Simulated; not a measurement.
A nudged elastic band was laid between two geometries of AlFH2 + H2 (6 atoms, charge 0, multiplicity 1).

Computed with RKS B3LYP-D4/6-31G*.

```json
{
 "movable images": "7",
 "climbing image": "yes",
 "spring": "5.0 eV/Å²",
 "optimiser": "quadratic models (default)",
 "start path": "through a guess of the saddle point",
 "force threshold": "0.03 eV/Å",
 "iteration limit": "60",
 "end points": "relaxed"
}
```

Image 0:

```xyz
6
Properties=species:S:1:pos:R:3
Al -0.007 0.449 -0.116
F 0.003 0.360 1.542
H 1.393 0.533 -0.845
H -1.417 0.455 -0.831
H 0.090 -2.784 1.283
H 0.073 -2.097 1.569
```

Image 8:

```xyz
6
Properties=species:S:1:pos:R:3
Al 0.016 -0.395 -0.196
F 0.019 -0.137 1.853
H 1.382 0.287 -0.634
H -1.390 0.209 -0.621
H 0.062 -1.966 0.211
H 0.046 -1.081 1.988
```

(1) Which bonds break or form, and what moves?

(2) What energy profile does the band end with?

(3) What is the geometry of the highest image?

(4) What are the harmonic wavenumbers there?

Answers

(1) Bonds broken: H5–H6. Bonds formed: Al1–H5, F2–H6. AlFH2 + H2 becomes AlFH4.

(2) The forces met the threshold. The highest image is number 7 of 0 to 8, 1.52 eV above the first end and 0.04 eV above the last; the last end lies 1.48 eV above the first. A vibrational analysis at the climbing image gives one clearly imaginary mode, 519i cm⁻¹: a first-order saddle point. The orbitals stay closed-shell, which can raise the energy where a bond breaks towards radicals; this wasn't checked here.

```
image  path coordinate (Å)  energy (eV)  H5–H6 (Å)  Al1–H5 (Å)  F2–H6 (Å)
    0                 0.00         0.00       0.74        3.52       2.46
    1                 0.37         0.00       0.74        3.24       2.53
    2                 0.74         0.00       0.74        2.95       2.64
    3                 1.11         0.00       0.75        2.61       2.60
    4                 1.48         0.05       0.75        2.34       2.18
    5                 1.85         0.31       0.76        2.07       1.77
    6                 2.22         1.08       0.92        1.82       1.37
    7                 2.59         1.52       1.31        1.69       1.04
    8                 3.12         1.48       1.98        1.62       0.95
```

(3) 
```xyz
6
Properties=species:S:1:pos:R:3:forces:R:3
Al 0.014 -0.288 -0.097 0.00 0.00 0.00
F 0.020 -0.161 1.862 0.00 -0.02 -0.01
H 1.402 0.241 -0.638 0.00 0.00 0.00
H -1.405 0.167 -0.626 0.00 0.00 0.00
H 0.059 -1.872 0.499 0.00 0.00 0.00
H 0.045 -1.171 1.601 0.00 0.02 0.01
```

(4) 519i, 441, 465, 609, 756, 832, 1054, 1144, 1624, 1963, 1975, 2410 cm⁻¹.

Time of the run: 84 s on 1 thread of Arm Neoverse V2 (shared host), peak memory 0.089 GiB.
